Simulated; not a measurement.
BFH5P, SMILES F[BH2-][PH3+], a rigid scan of one bond length

With the DFT code, driven from Python.

Notebook, run cell by cell (the value of a cell's last expression is shown):

**Cell 1**
```python
import dft as az
import matplotlib.pyplot as plt
import numpy as np
```

**Cell 2**
```python
bfh5p = (
    az.Crystal.molecule()
    .atom("F", [1.6254, 0.1613, -1.1049])
    .atom("B", [0.9474, -0.0571, 0.1624])
    .atom("P", [-0.9249, 0.0444, -0.098])
    .atom("H", [1.2312, -1.134, 0.5844])
    .atom("H", [1.285, 0.7772, 0.9425])
    .atom("H", [-1.2602, 1.3174, -0.5965])
    .atom("H", [-1.3237, -0.942, -1.0198])
    .atom("H", [-1.5801, -0.1672, 1.1298])
)
```

**Cell 3**
```python
symbols = [site.symbol for site in bfh5p.cartesian_sites]
start = np.array([site.position_ang for site in bfh5p.cartesian_sites])
axis = (start[1] - start[2]) / np.linalg.norm(start[1] - start[2])
moving = [0, 1, 3, 4]
lengths, energies = [1.666, 1.742, 1.817, 1.893, 1.969, 2.044, 2.12, 2.234], []
for length in lengths:
    xyz = start.copy()
    xyz[moving] += (length - np.linalg.norm(start[1] - start[2])) * axis
    point = az.Crystal.molecule()
    for symbol, place in zip(symbols, xyz):
        point = point.atom(symbol, place.tolist())
    calc = point.calculation().basis(gaussian="cc-pVDZ").correlation("mp2")
    summary = calc.run(threads=1, backend="cpu").report
    energies.append(summary["free_energy_ev"])
    print(f"r = {length:6.3f} A  E = {energies[-1]:.5f} eV  <S^2> = {abs(summary['mean_field']['state']['spin_squared']):.3f}")
```
Output:
```text
r =  1.666 A  E = -12739.28802 eV  <S^2> = 0.000
r =  1.742 A  E = -12739.78446 eV  <S^2> = 0.000
r =  1.817 A  E = -12740.08058 eV  <S^2> = 0.000
r =  1.893 A  E = -12740.24113 eV  <S^2> = 0.000
r =  1.969 A  E = -12740.30358 eV  <S^2> = 0.000
r =  2.044 A  E = -12740.29959 eV  <S^2> = 0.000
r =  2.120 A  E = -12740.25160 eV  <S^2> = 0.000
r =  2.234 A  E = -12740.13107 eV  <S^2> = 0.000
```

**Cell 4**
```python
# quartic fit about the minimum
fit = np.polynomial.Polynomial.fit(lengths, np.array(energies) - min(energies), 4).convert()
roots = [r.real for r in fit.deriv().roots() if abs(r.imag) < 1e-9 and fit.deriv(2)(r.real) > 0]
r_e = min(roots, key=lambda r: abs(r - lengths[int(np.argmin(energies))]))
print(f"minimum of the fit at {r_e:.4f} A, force constant {fit.deriv(2)(r_e):.2f} eV/A^2")
plt.figure(figsize=(4.5, 3))
plt.plot(lengths, np.array(energies) - min(energies), "o-")
plt.xlabel("bond length (A)")
plt.ylabel("E - E(min) (eV)")
plt.tight_layout()
plt.savefig("scan.png", dpi=100)
```
Output:
```text
minimum of the fit at 1.9990 A, force constant 9.45 eV/A^2
```

Reading the output:
- Total energies depend on the basis set; only differences at equal settings carry meaning.
- The rest of the molecule is held rigid at a force-field or estimated start geometry, and the basis set is modest; single-reference methods fail as a bond breaks.
- The orbitals are restricted, so S² is zero by construction.
- S² is that of the Hartree-Fock reference.
- Timing: 6.2 s on 1 thread of Arm Neoverse V1, with other jobs on the host, peak memory 0.21 GiB.
